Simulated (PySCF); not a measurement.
# C3H3F3 (3,3,3-trifluoropropene): levels of theory compared

Wanted: a comparison of 6 runs (HF/STO-3G, HF/def2-SVP, HF/def2-TZVP, r2SCAN/6-31G, B3LYP/6-31G*) of C3H3F3 (3,3,3-trifluoropropene). The job is set up through a Python script.

Program for the calculation: PySCF 2.14.0.

## 1. The molecule

C3H3F3 has 9 atoms, charge 0, and is taken as a singlet. SMILES: `C=CC(F)(F)F`. The shape is that of a PBE0-D4/def2-TZVP optimisation.

Bond lengths: C1–C2 1.320 Å, C2–C3 1.492 Å, C3–F4 1.342 Å, C3–F5 1.342 Å, C3–F6 1.335 Å, C1–H7 1.083 Å, C1–H8 1.083 Å, C2–H9 1.084 Å. Some angles: C1–C2–C3 123.3°, C2–C3–F4 111.0°, C2–C3–F5 111.0°, C2–C3–F6 113.1°, F4–C3–F5 106.7°, F4–C3–F6 107.4°, F5–C3–F6 107.4°, C1–C2–H9 122.6°, C3–C2–H9 114.1°, C2–C1–H7 121.5°.

## 2. Energy and forces at HF/STO-3G (run 1)

job.py reads:

```python
from pyscf import gto, scf

mol = gto.M(
    atom='''
C      0.349807    -2.417432     1.055393
C     -0.942236    -0.366815     0.462359
C      0.174781     1.817350    -0.926495
F     -1.066486     2.244862    -3.096883
F      0.005612     3.946277     0.442177
F      2.608748     1.483095    -1.503050
H      2.323910    -2.619406     0.552783
H     -0.535548    -3.960809     2.066113
H     -2.918569    -0.127122     0.947584
''',
    basis='sto-3g',
    unit='bohr',
    spin=0,
    charge=0,
    verbose=4,
    max_memory=1860,
)

hf = scf.RHF(mol)
hf.conv_tol = 1e-10
hf.kernel()
if not hf.converged:
    hf = hf.newton().run(hf.mo_coeff, hf.mo_occ)

e_tot = hf.e_tot
print('E(%s) = %.9f' % ('HF', e_tot))
grad = hf.nuc_grad_method().kernel()
hf.analyze()
```

The run is started by

```console
$ OMP_NUM_THREADS=1 python job.py
```

The log of the run:

```text
PySCF version 2.14.0

[... 80 lines left out ...]
Two-electron Energy =                  411.294569619628362
[... 6 lines left out ...]
MO #3   energy= -25.9562831925356  occ= 2
[... 4 lines left out ...]
MO #8   energy= -1.50574693757882  occ= 2
[... 4 lines left out ...]
MO #13  energy= -0.684594839582134 occ= 2
[... 4 lines left out ...]
MO #18  energy= -0.51241110030467  occ= 2
[... 4 lines left out ...]
MO #23  energy= -0.409486778947249 occ= 2
[... 4 lines left out ...]
MO #28  energy= 0.638407500813209  occ= 0
[... 4 lines left out ...]
MO #33  energy= 1.00621797167644   occ= 0
[... 45 lines left out ...]
Dipole moment(X, Y, Z, Debye): -0.38847, -1.46102,  0.81984
```

It took 1.4 s on 1 thread of Arm Neoverse V2, shared host; peak memory 0.12 GiB.

## 3. Energy and forces at HF/def2-SVP (run 2)

run.py reads:

```python
from pyscf import gto, scf

mol = gto.Mole()
mol.atom = '''
C        0.185110      -1.279250       0.558490
C       -0.498610      -0.194110       0.244670
C        0.092490       0.961700      -0.490280
F       -0.564360       1.187930      -1.638800
F        0.002970       2.088280       0.233990
F        1.380490       0.784820      -0.795380
H        1.229760      -1.386130       0.292520
H       -0.283400      -2.095970       1.093340
H       -1.544440      -0.067270       0.501440
'''
mol.verbose = 4
mol.basis = 'def2-svp'
mol.max_memory = 1860
mol.build()

calc0 = scf.RHF(mol)
calc0.conv_tol = 1e-10
calc0.kernel()
if not calc0.converged:
    calc0 = calc0.newton().run(calc0.mo_coeff, calc0.mo_occ)

e_tot = calc0.e_tot
print('Final energy', e_tot)
grad = calc0.nuc_grad_method().kernel()
dip = calc0.dip_moment()
pop, q = calc0.mulliken_pop()
```

The run is started by

```console
$ OMP_NUM_THREADS=1 python run.py
```

The log of the run:

```text
PySCF version 2.14.0

[... 65 lines left out ...]
converged SCF energy = -413.331550028489
Final energy -413.33155002848923
[... 11 lines left out ...]
Dipole moment(X, Y, Z, Debye): -0.60537, -2.36021,  1.31777
[... 109 lines left out ...]
charge of    8H =      0.08571
```

Wall time 6.3 s (1 thread of Arm Neoverse V2, shared host); peak memory 0.21 GiB.

Run 3 isn't shown in full; the table further down has it.

## 4. Energy and forces at r2SCAN/6-31G (run 4)

input.py reads:

```python
# C=CC(F)(F)F
import pyscf.grad
from pyscf import gto, dft

mol = gto.Mole()
mol.atom = '''
C      0.349807    -2.417432     1.055393
C     -0.942236    -0.366815     0.462359
C      0.174781     1.817350    -0.926495
F     -1.066486     2.244862    -3.096883
F      0.005612     3.946277     0.442177
F      2.608748     1.483095    -1.503050
H      2.323910    -2.619406     0.552783
H     -0.535548    -3.960809     2.066113
H     -2.918569    -0.127122     0.947584
'''
mol.verbose = 4
mol.max_memory = 1860
mol.charge = 0
mol.basis = '6-31g'
mol.unit = 'bohr'
mol.build()

mf = dft.RKS(mol, xc='r2scan')
mf.grids.level = 5
mf.conv_tol = 1e-10
mf.kernel()
if not mf.converged:
    mf = mf.newton().run(mf.mo_coeff, mf.mo_occ)

e_final = mf.e_tot
print('Final energy', e_final)
grad = mf.Gradients().kernel()
mf.analyze()
```

The run is started by

```console
$ OMP_NUM_THREADS=1 python input.py
```

The log of the run:

```text
PySCF version 2.14.0

[... 98 lines left out ...]
Nuclear Repulsion Energy =             252.905346147848178
[... 9 lines left out ...]
MO #4   energy= -10.2996200768256  occ= 2
[... 7 lines left out ...]
MO #12  energy= -0.599879357254297 occ= 2
[... 7 lines left out ...]
MO #20  energy= -0.383738554178742 occ= 2
[... 7 lines left out ...]
MO #28  energy= 0.147963963716335  occ= 0
[... 7 lines left out ...]
MO #36  energy= 0.51723731070503   occ= 0
[... 7 lines left out ...]
MO #44  energy= 0.930746091026457  occ= 0
[... 7 lines left out ...]
MO #52  energy= 1.31703080167807   occ= 0
[... 7 lines left out ...]
MO #60  energy= 2.53740394804797   occ= 0
[... 72 lines left out ...]
Dipole moment(X, Y, Z, Debye): -0.66265, -2.20461,  1.26045
```

It took 33 s on 1 thread of Arm Neoverse V2, shared host; peak memory 0.61 GiB.

Run 5 isn't shown in full; the table further down has it.

## 5. Energy and forces at B3LYP/6-31G(d) (Cartesian functions) (run 6)

run.py reads:

```python
from pyscf import gto, dft

system = gto.M(
    atom='''
C    0.185110  -1.279250   0.558490
C   -0.498610  -0.194110   0.244670
C    0.092490   0.961700  -0.490280
F   -0.564360   1.187930  -1.638800
F    0.002970   2.088280   0.233990
F    1.380490   0.784820  -0.795380
H    1.229760  -1.386130   0.292520
H   -0.283400  -2.095970   1.093340
H   -1.544440  -0.067270   0.501440
''',
    basis='6-31g*',
    max_memory=1860,
    cart=True,
    verbose=4,
)

ks = dft.RKS(system)
ks.xc = 'b3lyp'
ks.grids.level = 5
ks.conv_tol = 1e-10
ks.kernel()
if not ks.converged:
    ks = ks.newton().run(ks.mo_coeff, ks.mo_occ)

e_tot = ks.e_tot
print('E = %.10f Eh' % e_tot)
grad = ks.nuc_grad_method().kernel()
ks.analyze()
```

The run is started by

```console
$ OMP_NUM_THREADS=1 python run.py
```

The log of the run:

```text
PySCF version 2.14.0

[... 107 lines left out ...]
MO #5   energy= -10.2157610242403  occ= 2
[... 12 lines left out ...]
MO #18  energy= -0.45154593333554  occ= 2
[... 12 lines left out ...]
MO #31  energy= 0.235506548375767  occ= 0
[... 12 lines left out ...]
MO #44  energy= 0.864274512365917  occ= 0
[... 12 lines left out ...]
MO #57  energy= 1.38508427945334   occ= 0
[... 12 lines left out ...]
MO #70  energy= 1.95746601276395   occ= 0
[... 12 lines left out ...]
MO #83  energy= 2.59728308457744   occ= 0
[... 12 lines left out ...]
MO #96  energy= 5.39106940301671   occ= 0
[... 108 lines left out ...]
Dipole moment(X, Y, Z, Debye): -0.54381, -1.78019,  1.02042
```

Wall time 36 s (1 thread of Arm Neoverse V2, shared host); peak memory 0.95 GiB.

## 6. Overview of the runs

```csv
run,level,integration grid,Cartesian functions,energy (Eh),dipole moment (D),HOMO energy (eV),LUMO energy (eV),wall time
1,HF/STO-3G,–,no,-408.034976,1.72,-9.71,7.52,1.4 s
2,HF/def2-SVP,–,no,-413.331550,2.77,-11.46,3.45,6.3 s
3,HF/def2-TZVP,–,no,-413.835559,2.71,-11.40,3.14,2 min
4,r2SCAN/6-31G,5,no,-415.335618,2.62,-7.78,-1.43,33 s
5,B3LYP/6-31G* (spherical functions),5,no,-415.621135,2.12,-8.14,-0.45,34 s
6,B3LYP/6-31G* (Cartesian functions),5,yes,-415.625790,2.12,-8.14,-0.46,36 s
```

## 7. Outcome

| quantity | value |
| --- | --- |
| run 6: total energy | -415.62579 Eh |
| run 6: dipole moment | 2.12 D |
| run 6: HOMO energy | -8.14 eV |
| run 6: LUMO energy | -0.46 eV |
| run 6: HOMO–LUMO gap | 7.68 eV |
| run 6: largest force on an atom | 0.653 eV/Å |

**Reading.** The dipole moment (its size) runs from 1.72 D (HF/STO-3G) to 2.77 D (HF/def2-SVP). The HOMO–LUMO gap runs from 6.36 eV (r2SCAN/6-31G) to 17.22 eV (HF/STO-3G). The two ends differ in method and basis. Totals of different functionals can't be ranked against each other. In run 1 the basis is minimal, so the values are rough. All runs together took 3.8 min, the longest 2 min.
